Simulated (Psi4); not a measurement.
# [NO3]− (nitrate): revPBE/aug-cc-pVDZ

Aim: the vertical ionisation energy of [NO3]− (nitrate) at revPBE/aug-cc-pVDZ, from 2 runs. 

The calculation is run with Psi4 1.11.

## (1) The system as given

[NO3]− has 4 atoms, charge -1, and is taken as a singlet. As SMILES, `O=[N+]([O-])[O-]`. Geometry: relaxed at PBE0-D4/def2-TZVPD.

Bond lengths: O1–N2 1.247 Å, N2–O3 1.247 Å, N2–O4 1.247 Å. Angles: O1–N2–O3 120.0°, O1–N2–O4 120.0°, O3–N2–O4 120.0°.

## (2) Energy and forces at revPBE/aug-cc-pVDZ

Input file no3.in:

```
memory 1600 mb

molecule {
  -1 1
  O      0.296520     0.524040     1.091530
  N      0.000000     0.000000     0.000000
  O      0.470440    -1.113360    -0.305120
  O     -0.766950     0.589330    -0.786420
  symmetry c1
  no_reorient
  no_com
}

set {
  basis aug-cc-pVDZ
  puream true
  e_convergence 1e-09
  d_convergence 1e-08
  scf_type pk
  dft_radial_points 99
  dft_spherical_points 590
}

e_tot, wfn = gradient("revpbe", return_wfn=True)
oeprop(wfn, "MULLIKEN_CHARGES", "QUADRUPOLE", "DIPOLE", title="REVPBE")
print_variables()
```

The run is started by

```console
$ psi4 -i no3.in -o no3.out -n 1
```

no3.out:

```text
[...]
  Running in c1 symmetry.
[...]
  Nuclear repulsion =  118.372543486432122
[...]
  Multiplicity = 1
[...]
  Nalpha       = 16
  Nbeta        = 16
[...]
    Number of basis functions: 92
[...]
   @RKS iter   1:  -280.06150104352542    7.74425e-03   9.48960e-03 ADIIS/DIIS
[...]
   @RKS iter  10:  -280.35789715306817   -3.96199e-11   5.98082e-09 DIIS
[...]
  @RKS Final Energy:  -280.35789715306817
   => Energetics <=
    Nuclear Repulsion Energy =            118.3725434864321215
    One-Electron Energy =                -627.0929545259186852
    Two-Electron Energy =                 261.1160585234183031
    DFT Exchange-Correlation Energy =     -32.7535446369999192
    Empirical Dispersion Energy =           0.0000000000000000
    VV10 Nonlocal Energy =                  0.0000000000000000
    Total Energy =                       -280.3578971530681656
[...]
  -Total Gradient:
     Atom            X                  Y                   Z
    ------   -----------------  -----------------  -----------------
       1       -0.010132492544    -0.017910569498    -0.037305099781
       2       -0.000002285320    -0.000000417653     0.000001436391
       3       -0.016080631319     0.038054327417     0.010424392305
       4        0.026216199546    -0.020143398015     0.026880654557
[...]
 Multipole Moments:
 ------------------------------------------------------------------------------------
     Multipole            Electronic (a.u.)      Nuclear  (a.u.)        Total (a.u.)
 ------------------------------------------------------------------------------------
 L = 1.  Multiply by 2.5417464519 to convert [e a0] to [Debye]
 Dipole X            :         -0.0001584            0.0001512           -0.0000073
 Dipole Y            :         -0.0001550            0.0001512           -0.0000038
 Dipole Z            :          0.0001586           -0.0001512            0.0000074
 Magnitude           :                                                    0.0000110
 L = 2.  Multiply by 1.3450342976 to convert [e a0^2] to [Debye ang]
 Quadrupole XX       :        -45.0951494           25.6388229          -19.4563264
 Quadrupole XY       :         25.4962068          -23.4366808            2.0595260
[...]
  Mulliken Charges: (a.u.)
   Center  Symbol    Alpha    Beta     Spin     Total
       1     O     4.35647  4.35647  0.00000 -0.71293
       2     N     2.93060  2.93060  0.00000  1.13880
       3     O     4.35647  4.35647  0.00000 -0.71293
       4     O     4.35647  4.35647  0.00000 -0.71293
   Total alpha = 16.00000, Total beta = 16.00000, Total charge = -1.00000
  Variable Map:
  ----------------------------------------------------------------------------
  "CURRENT ENERGY"              =>    -280.357897153068
  "CURRENT REFERENCE ENERGY"    =>    -280.357897153068
[...]
```

It took 9 s on 1 thread of AMD EPYC 9R45 (Zen 5), shared host; peak memory 0.96 GiB.

## (3) Doublet neutral NO3: the energy at U-revPBE/aug-cc-pVDZ

Input file input.inp:

```
memory 1600 mb

molecule geom {
  0 2
  O      0.56034159     0.99029208     2.06269276
  N      0.00000000     0.00000000     0.00000000
  O      0.88900276    -2.10394548    -0.57659324
  O     -1.44932545     1.11367230    -1.48611842
  units au
  symmetry c1
  no_reorient
  no_com
}

set {
  basis                aug-cc-pVDZ
  reference            uks
  puream               true
  e_convergence        1e-09
  d_convergence        1e-08
  scf_type             pk
  dft_radial_points    99
  dft_spherical_points 590
  maxiter              100
}

E, wfn = energy("revpbe", return_wfn=True)
```

The run is started by

```console
$ psi4 input.inp input.out -n 1
```

input.out:

```text
[...]
  Running in c1 symmetry.
[...]
  Nuclear repulsion =  118.372543400070526
[...]
  Multiplicity = 2
[...]
  Nalpha       = 16
  Nbeta        = 15
[...]
    Number of basis functions: 92
[...]
   @UKS iter   1:  -280.11937377677634   -5.01285e-02   6.26821e-03 ADIIS/DIIS
[...]
   @UKS iter  12:  -280.23740130479638   -5.11591e-13   1.26297e-09 DIIS
[...]
   @S^2 Observed:                7.526998365E-01
[...]
    Orbital Energies [Eh]
    ---------------------
    Alpha Occupied:
       1A    -18.905546     2A    -18.905544     3A    -18.905544
       4A    -14.331876     5A     -1.249726     6A     -1.045766
       7A     -1.045765     8A     -0.626653     9A     -0.565528
      10A     -0.548654    11A     -0.548654    12A     -0.377255
      13A     -0.377254    14A     -0.344559    15A     -0.344559
      16A     -0.313516
    Alpha Virtual:
      17A     -0.138594    18A     -0.010090    19A      0.045511
      20A      0.045511    21A      0.064427    22A      0.092576
      23A      0.112998    24A      0.112998    25A      0.130453
[...]
  @UKS Final Energy:  -280.23740130479638
   => Energetics <=
    Nuclear Repulsion Energy =            118.3725434000705263
    One-Electron Energy =                -617.5204701081090661
    Two-Electron Energy =                 251.2950527297031158
    DFT Exchange-Correlation Energy =     -32.3845273264609617
    Empirical Dispersion Energy =           0.0000000000000000
    VV10 Nonlocal Energy =                  0.0000000000000000
    Total Energy =                       -280.2374013047963786
[...]
 Multipole Moments:
 ------------------------------------------------------------------------------------
     Multipole            Electronic (a.u.)      Nuclear  (a.u.)        Total (a.u.)
 ------------------------------------------------------------------------------------
 L = 1.  Multiply by 2.5417464519 to convert [e a0] to [Debye]
 Dipole X            :         -0.0001544            0.0001512           -0.0000032
 Dipole Y            :         -0.0001511            0.0001512            0.0000001
 Dipole Z            :          0.0001520           -0.0001512            0.0000008
 Magnitude           :                                                    0.0000033
[...]
```

It took 10 s on 1 thread of AMD EPYC 9R45 (Zen 5), shared host; peak memory 0.96 GiB.

## (4) Results

Level: revPBE/aug-cc-pVDZ.

| quantity | value |
| --- | --- |
| singlet [NO3]−: total energy | -280.35790 Eh |
| singlet [NO3]−: HOMO energy | 0.59 eV |
| singlet [NO3]−: LUMO energy | 4.11 eV |
| singlet [NO3]−: HOMO–LUMO gap (to an unbound level, set by the basis) | 3.52 eV |
| singlet [NO3]−: largest force on an atom | 2.191 eV/Å |
| doublet neutral NO3: total energy | -280.23740 Eh |
| doublet neutral NO3: dipole moment | 0.00 D |
| doublet neutral NO3: HOMO energy (highest over α and β) | -8.53 eV |
| doublet neutral NO3: LUMO energy (lowest over α and β) | -7.27 eV |
| doublet neutral NO3: ⟨S²⟩ | 0.753 |
| vertical ionisation energy (to the doublet neutral) | 3.279 eV |

**Reading.** Removing an electron at fixed nuclei costs 3.28 eV (76 kcal/mol). The largest force (singlet [NO3]−) is 2.19 eV/Å: the shape isn't a stationary point for this species at this level. The HOMO (singlet [NO3]−) lies at positive energy, 0.59 eV, as semi-local functionals often give for anions; only total energies tell whether the electron is bound.
